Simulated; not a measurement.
Input for the program: U-CCSD(T)/cc-pV(T+d)Z on H2S (SMILES S), a point of a bond scan (R = 1.611 Å). Files ending in .json are basis or fitting sets from the Basis Set Exchange.

Input:
```yaml
crystal:
  periodic: [false, false, false]
  atoms:
    - {symbol: S, position_ang: [-0.00036763, 0.10310938, 0.00000000]}
    - {symbol: H, position_ang: [-1.16069648, -1.01462318, 0.00000000]}
    - {symbol: H, position_ang: [1.16790199, -1.00632075, 0.00000000]}
basis:
  gaussian:
    orbitals: cc-pV_T+d_Z.json
correlation: {method: ccsd_t, electrons: outside_noble_gas}
scf: {omitted_lower_state_checks: [cluster_reference]}
magnetization: {spin_polarized: true, initial_magnetization: 0}
```

The head of its log:

```
WARN dft: RAYON_NUM_THREADS=2 ignored (pool sized by the plan → 2); use --threads N
Functional definition: HF
these checks for a lower state are left out or cut short: cluster_reference
integrals: 0.05 GiB planned
375 factors; integrals over basis functions are off by at most 1.1e-3 eV
mean field: 0.10 GiB planned
mean field evaluation 1: about -10847.4088 eV, gradient 8.2e0 eV
mean field evaluation 2: about -10847.4088 eV, gradient 8.2e0 eV
mean field evaluation 4: about -10848.0488 eV, gradient 1.0e0 eV
mean field evaluation 8: about -10848.0646 eV, gradient 3.6e-3 eV
mean field -10848.06462315 eV, -398.6590218186 hartree, gradient 5.3e-6 eV, S^2 0.000000; 0 other end points of the search recorded, 0 dependent functions left out
5 core orbitals not correlated
reference -10848.06462315 eV, -398.6590218186 hartree; 4, 4 occupied and 58, 58 virtual orbitals, 375 factors
```

Problem. Predict the final total energy.

Solution. -398.8916 hartree (reference determinant -398.6590, T1 diagnostic 0.012).
